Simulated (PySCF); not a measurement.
Gas-phase reaction: 3 CH₃CF₃ + 3 C₂H₂ (acetylene) ⇌ 3 C₂HF₃ + 2 C₃H₆ (propylene)

Computed with PySCF and rigid-rotor harmonic-oscillator thermochemistry at 1 bar. † marks an energy on the PBE0/def2-TZVP geometry and frequencies; other levels use their own. MP2 freezes the core. 6-31G* has spherical d functions here. All species are closed-shell singlets. B3LYP is the form with VWN-RPA correlation. MP2 isn't extrapolated to the basis-set limit; its ΔH°(298 K) is 163.8 kJ in def2-SVP and 155.1 kJ in def2-TZVPP. The harmonic model lacks anharmonicity and excited electronic states, which grow with temperature; levels with a mode under 35 cm⁻¹ are left out. Internal rotation in CH₃CF₃, C₃H₆ (propylene) is treated as a harmonic vibration of one conformer, which makes the entropy rough.

```
level               ΔE electronic, kJ  ΔH°(298 K), kJ  ΔS°(298 K), J/K  ΔG°(600 K), kJ
------------------  -----------------  --------------  ---------------  --------------
B3LYP/6-31G*                       19              39              -57              77
BLYP/def2-TZVP†                    23              42              -55              79
HF/6-31G*                         146             164              -50             197
M06-2X/def2-TZVP†                  84             104              -55             140
MP2/def2-SVP†                     144             164              -55             200
PBE/def2-SVP                      -23              -8              -52              27
PBE/def2-TZVP†                    -13               7              -55              44
PBE0/def2-QZVP†                    11              31              -55              68
ωB97M-V/def2-TZVP†                 74              94              -55             131
ωB97X-V/def2-TZVP†                 58              78              -55             115
```
ΔH° is lowest at PBE/def2-SVP and highest at HF/6-31G*. No reference value is set beside these.
